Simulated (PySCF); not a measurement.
**How good is the calculation?**

Geometry (Å), atoms numbered from 1 in this order:
```xyz
12

C     0.5947    1.1430   -0.3380
C     0.1295   -0.0064    0.5398
C    -1.1850   -0.6030    0.0664
S     1.4258   -1.3081    0.6290
H    -0.1333    1.9516   -0.3073
H     0.7028    0.8149   -1.3706
H     1.5530    1.5252    0.0056
H     0.0396    0.3252    1.5772
H    -1.0974   -0.9525   -0.9611
H    -1.4733   -1.4428    0.6941
H    -1.9702    0.1495    0.1096
H     1.4150   -1.5973   -0.6707
```

What is known from experiment: δ ¹³C C2 29.9; C1/C3 27.4; δ ¹H H8 3.16; H5/H6/H7/H9/H10/H11 1.34 ppm (measured; solution, not stated per compound (mostly CDCl3 or CCl4); Pretsch, Buehlmann, Badertscher, Structure Determination of Organic Compounds, 4th ed. (2009)).

Isolated molecule, relativity neglected, one computed conformer, averaged over atoms made equivalent by symmetry, fast rotation or ring inversion. Structure optimised with GFN2-xTB; NMR shieldings at PBE0/pcSseg-1/GIAO; PySCF 2.14.0 with density-fitted response routines.

Q: What does the calculation give, and how does it compare?

A: 
Reference values: measured (solution, not stated per compound (mostly CDCl3 or CCl4); Pretsch, Buehlmann, Badertscher, Structure Determination of Organic Compounds, 4th ed. (2009)).
```tsv
atoms	quantity	reference	computed	computed, scaled
C2	δ ¹³C	29.9	39.2	32.3
C1/C3	δ ¹³C	27.4	31.9	28.9
H8	δ ¹H	3.16	2.52	2.47
H5/H6/H7/H9/H10/H11	δ ¹H	1.34	1.42	1.43
```

Computed shifts are σ(ref) − σ with the named reference compound (TMS for H and C) calculated as an isolated molecule at the same level. The measured values may be among those fitted. Empirical linear scaling, fitted to shifts measured mostly in CDCl3 for H and C (δ vs TMS): ¹³C (scatter 2.1 ppm rms, 2.3 ppm with the 13 outliers that the fit left out, with a fitted term for attached S); ¹H (scatter 0.17 ppm rms, 0.18 ppm with the 4 outliers that the fit left out). Occasional misses reach two or three times the rms, and more in compound classes unlike the fitted ones. Hydrogens on heteroatoms aren't scaled, only referred to computed TMS.

Q: How far are the unscaled ¹³C shifts from the references?

A: Mean signed difference +6.90 ppm, mean absolute 6.90 ppm over 2 comparisons; the largest is +9.3 ppm at C2 (sp3 CH bonded to S).

Q: How far are the unscaled ¹H shifts from the references?

A: Mean signed difference -0.28 ppm, mean absolute 0.36 ppm over 2 comparisons; the largest is -0.64 ppm at H8 (hydrogen on an sp3 CH bonded to S).

Cost: the PBE0/pcSseg-1 NMR shielding run behind this (12 atoms in its input) took 16 s (wall time) on one thread (processor not recorded).
